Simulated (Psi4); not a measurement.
# LiF (SMILES [Li][F]): CAM-B3LYP/6-311G(d,p) (sweep point 6)

Aim: the vertical singlet–triplet gap of LiF at CAM-B3LYP/6-311G** (sweep point 6), from 2 runs. 

The calculation is run with Psi4 1.11.

### 1 The molecule

LiF has 2 atoms, charge 0, and is taken as a singlet. SMILES: `[Li][F]`. The shape is that of a PBE0-D4/def2-TZVP optimisation.

Bond lengths: Li1–F2 1.560 Å.

### 2 A single-point energy at CAM-B3LYP/6-311G(d,p) (sweep point 6)

input.in reads:

```
memory 1600 mb

molecule {
  Li    -1.25559073     0.41265949    -0.65186103
  F      1.25559073    -0.41265949     0.65186103
  units bohr
  symmetry c1
}

set {
  basis 6-311G**
  puream true
  scf_type pk
  dft_radial_points 99
  dft_spherical_points 590
}

E, wfn = energy("cam-b3lyp", return_wfn=True)
```

Launch:

```
psi4 input.in input.out -n 1
```

input.out:

```text
[...]
  Running in c1 symmetry.
[...]
  Nuclear repulsion =    9.160769995074576
[...]
  Multiplicity = 1
[...]
  Nalpha       = 6
  Nbeta        = 6
[...]
    Number of basis functions: 36
[...]
   @RKS iter   1:  -107.27030098863803   -4.37389e-01   1.83846e-02 DIIS/ADIIS
[...]
   @RKS iter   7:  -107.41621049720841   -2.74022e-08   7.01815e-07 DIIS
[...]
    Orbital Energies [Eh]
    ---------------------
    Doubly Occupied:
       1A    -24.565785     2A     -2.054990     3A     -1.064864
       4A     -0.353961     5A     -0.339054     6A     -0.339054
[...]
  @RKS Final Energy:  -107.41621049720841
   => Energetics <=
    Nuclear Repulsion Energy =              9.1607699950745758
    One-Electron Energy =                -169.4228832678988965
    Two-Electron Energy =                  62.0245251699383431
    DFT Exchange-Correlation Energy =      -9.1786223943224439
    Empirical Dispersion Energy =           0.0000000000000000
    VV10 Nonlocal Energy =                  0.0000000000000000
    Total Energy =                       -107.4162104972084109
[...]
 Multipole Moments:
 ------------------------------------------------------------------------------------
     Multipole            Electronic (a.u.)      Nuclear  (a.u.)        Total (a.u.)
 ------------------------------------------------------------------------------------
 L = 1.  Multiply by 2.5417464519 to convert [e a0] to [Debye]
 Dipole X            :          0.0000000            0.0000000            0.0000000
 Dipole Y            :         -0.0000000            0.0000000           -0.0000000
 Dipole Z            :         -2.9747726            0.6966421           -2.2781305
 Magnitude           :                                                    2.2781305
[...]
```

Run time: 4.2 s. Hardware: 1 thread of Intel Xeon at 2.70GHz, shared host; peak memory 0.31 GiB.

### 3 The triplet at the same level

calc.dat reads:

```
memory 1600 mb

molecule {
  0 3
  Li    -1.25559073     0.41265949    -0.65186103
  F      1.25559073    -0.41265949     0.65186103
  units au
  symmetry c1
}

set globals {
  basis                6-311G**
  reference            uks
  puream               true
  scf_type             pk
  dft_radial_points    99
  dft_spherical_points 590
  maxiter              100
}

e_tot = energy('cam-b3lyp')
```

Launch:

```
psi4 -n 1 calc.dat calc.out
```

calc.out:

```text
[...]
  Running in c1 symmetry.
[...]
  Nuclear repulsion =    9.160769995074576
[...]
  Multiplicity = 3
[...]
  Nalpha       = 7
  Nbeta        = 5
[...]
    Number of basis functions: 36
[...]
   @UKS iter   1:  -107.17435292171295   -3.41441e-01   2.72893e-03 ADIIS/DIIS
[...]
   @UKS iter   7:  -107.17829801048782   -8.10665e-08   8.37072e-07 DIIS
[...]
   @S^2 Observed:                2.001110807E+00
[...]
    Orbital Energies [Eh]
    ---------------------
    Alpha Occupied:
       1A    -24.968030     2A     -2.096970     3A     -1.434651
       4A     -0.754222     5A     -0.681135     6A     -0.665826
       7A     -0.154165
    Alpha Virtual:
       8A      0.001655     9A      0.005050    10A      0.012111
      11A      0.080705    12A      0.096762    13A      0.100506
      14A      0.147137    15A      0.449235    16A      0.452816
      17A      0.474284    18A      0.475571    19A      0.476079
      20A      0.509822    21A      0.521132    22A      0.640995
      23A      1.014100    24A      1.026464    25A      1.057188
[...]
  @UKS Final Energy:  -107.17829801048782
   => Energetics <=
    Nuclear Repulsion Energy =              9.1607699950745758
    One-Electron Energy =                -166.0819635300088066
    Two-Electron Energy =                  58.7608369794747745
    DFT Exchange-Correlation Energy =      -9.0179414550283834
    Empirical Dispersion Energy =           0.0000000000000000
    VV10 Nonlocal Energy =                  0.0000000000000000
    Total Energy =                       -107.1782980104878220
[...]
 Multipole Moments:
 ------------------------------------------------------------------------------------
     Multipole            Electronic (a.u.)      Nuclear  (a.u.)        Total (a.u.)
 ------------------------------------------------------------------------------------
 L = 1.  Multiply by 2.5417464519 to convert [e a0] to [Debye]
 Dipole X            :          0.0000000            0.0000000            0.0000000
 Dipole Y            :          0.0000000            0.0000000            0.0000000
 Dipole Z            :          0.4064474            0.6966421            1.1030895
 Magnitude           :                                                    1.1030895
[...]
```

Run time: 4.8 s. Hardware: 1 thread of Intel Xeon at 2.70GHz, shared host; peak memory 0.31 GiB.

### 4 What came out

At CAM-B3LYP/6-311G** (sweep point 6):

```
                                        quantity          value
                           singlet: total energy  -107.41621 Eh
                          singlet: dipole moment         5.79 D
                            singlet: HOMO energy       -9.23 eV
                            singlet: LUMO energy       -0.77 eV
                          singlet: HOMO–LUMO gap        8.45 eV
                           triplet: total energy  -107.17830 Eh
                          triplet: dipole moment         2.80 D
     triplet: HOMO energy (highest over α and β)       -4.20 eV
                                   triplet: ⟨S²⟩          2.001
vertical energy of the triplet above the singlet       6.474 eV
```

**Reading.** At this shape the triplet lies 6.47 eV (149 kcal/mol) above the singlet.
